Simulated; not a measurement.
Born–Oppenheimer molecular dynamics of H7NSi (9 atoms, charge 0, multiplicity 1). It starts from a rough guess of a transition structure, not a stationary point.

Theory: UHF/def2-SVP.

```
ensemble                      : NVE (velocity Verlet)
time step                     : 0.5 fs
steps asked                   : 150
starting velocities drawn for : 300 K
seed                          : 121584
```

Frames 2.5 fs apart, positions in Å.

Velocities at 30.0 fs (Å/ps):

```
Si 4.09 -0.93 9.33
H 62.69 -1.08 23.71
H -55.09 11.07 36.95
H 8.13 -18.58 -50.06
H -8.80 6.27 20.72
H -29.51 3.75 -64.48
N -9.31 1.77 -17.61
H 16.03 14.34 8.79
H 21.90 -14.48 9.11
```

```xyz
9
Properties=species:S:1:pos:R:3 time_fs=30.0 energy_less_start_eV=-1.155 T=1576
Si 0.054 -0.061 0.875
H 1.471 -0.129 0.519
H 0.010 -1.091 2.025
H -1.546 -0.299 0.684
H -0.113 1.310 1.400
H 0.456 0.060 -1.625
N -0.311 0.059 -1.028
H -0.858 0.922 -0.971
H -1.087 -0.632 -1.166
9
Properties=species:S:1:pos:R:3 time_fs=32.5 energy_less_start_eV=-1.148 T=1568
Si 0.062 -0.064 0.900
H 1.629 -0.138 0.575
H -0.108 -1.048 2.103
H -1.512 -0.345 0.578
H -0.125 1.329 1.450
H 0.392 0.072 -1.817
N -0.338 0.064 -1.072
H -0.802 0.952 -0.971
H -0.998 -0.656 -1.159
9
Properties=species:S:1:pos:R:3 time_fs=35.0 energy_less_start_eV=-0.954 T=1355
Si 0.068 -0.069 0.930
H 1.710 -0.158 0.636
H -0.171 -0.976 2.148
H -1.446 -0.390 0.526
H -0.119 1.336 1.479
H 0.273 0.092 -1.969
N -0.355 0.073 -1.122
H -0.758 0.977 -1.013
H -0.946 -0.712 -1.191
9
Properties=species:S:1:pos:R:3 time_fs=37.5 energy_less_start_eV=-1.218 T=1647
Si 0.072 -0.075 0.964
H 1.661 -0.189 0.702
H -0.170 -0.891 2.181
H -1.351 -0.431 0.536
H -0.096 1.323 1.478
H 0.113 0.119 -2.048
N -0.355 0.084 -1.183
H -0.777 0.997 -1.080
H -0.957 -0.762 -1.242
9
Properties=species:S:1:pos:R:3 time_fs=40.0 energy_less_start_eV=-1.730 T=2209
Si 0.077 -0.080 1.001
H 1.506 -0.235 0.756
H -0.115 -0.820 2.249
H -1.249 -0.477 0.582
H -0.066 1.312 1.449
H 0.013 0.156 -2.174
N -0.354 0.093 -1.249
H -0.854 0.975 -1.153
H -0.966 -0.705 -1.288
9
Properties=species:S:1:pos:R:3 time_fs=42.5 energy_less_start_eV=-1.870 T=2369
Si 0.081 -0.086 1.043
H 1.376 -0.310 0.762
H -0.023 -0.770 2.378
H -1.190 -0.549 0.619
H -0.037 1.333 1.402
H -0.033 0.196 -2.324
N -0.351 0.105 -1.323
H -0.956 0.908 -1.219
H -1.001 -0.621 -1.327
9
Properties=species:S:1:pos:R:3 time_fs=45.0 energy_less_start_eV=-2.358 T=2903
Si 0.080 -0.090 1.091
H 1.403 -0.434 0.683
H 0.085 -0.715 2.529
H -1.190 -0.655 0.627
H -0.017 1.381 1.337
H -0.078 0.224 -2.384
N -0.347 0.124 -1.409
H -1.048 0.849 -1.278
H -1.071 -0.612 -1.376
9
Properties=species:S:1:pos:R:3 time_fs=47.5 energy_less_start_eV=-2.335 T=2882
Si 0.079 -0.095 1.145
H 1.478 -0.581 0.559
H 0.194 -0.628 2.640
H -1.195 -0.770 0.631
H -0.002 1.419 1.252
H -0.110 0.245 -2.431
N -0.352 0.144 -1.498
H -1.095 0.832 -1.339
H -1.063 -0.620 -1.450
9
Properties=species:S:1:pos:R:3 time_fs=50.0 energy_less_start_eV=-2.504 T=3068
Si 0.080 -0.102 1.203
H 1.460 -0.697 0.461
H 0.288 -0.504 2.680
H -1.155 -0.857 0.661
H 0.008 1.413 1.149
H -0.108 0.273 -2.567
N -0.372 0.162 -1.582
H -1.081 0.858 -1.411
H -0.956 -0.633 -1.552
9
Properties=species:S:1:pos:R:3 time_fs=52.5 energy_less_start_eV=-2.761 T=3350
Si 0.085 -0.113 1.259
H 1.318 -0.756 0.432
H 0.361 -0.360 2.672
H -1.069 -0.903 0.730
H 0.010 1.360 1.040
H -0.104 0.301 -2.665
N -0.395 0.183 -1.669
H -1.049 0.918 -1.489
H -0.845 -0.713 -1.663
9
Properties=species:S:1:pos:R:3 time_fs=55.0 energy_less_start_eV=-2.616 T=3190
Si 0.095 -0.125 1.312
H 1.104 -0.762 0.474
H 0.421 -0.220 2.693
H -0.992 -0.926 0.832
H 0.001 1.290 0.934
H -0.108 0.332 -2.685
N -0.415 0.204 -1.765
H -1.041 0.973 -1.565
H -0.758 -0.786 -1.759
9
Properties=species:S:1:pos:R:3 time_fs=57.5 energy_less_start_eV=-2.382 T=2933
Si 0.106 -0.137 1.361
H 0.949 -0.773 0.521
H 0.481 -0.095 2.783
H -0.995 -0.963 0.958
H -0.022 1.232 0.837
H -0.075 0.385 -2.764
N -0.434 0.220 -1.860
H -1.063 0.971 -1.635
H -0.693 -0.745 -1.829
```

Of the whole run (75 fs, mean temperature of the second half 2960 K): The conserved energy stayed within 0.34 meV per atom of its start (net change -0.27 meV per atom), so the integration is sound. The system heated up, since it started high on the potential surface and ran downhill. A run of 0.075 ps of so small a system gives no equilibrium averages. The orbitals stay closed-shell, which can raise the energy where a bond breaks towards radicals; this wasn't checked here.

The run took 100 s on 1 thread of Arm Neoverse V1 (shared host), peak memory 0.12 GiB.
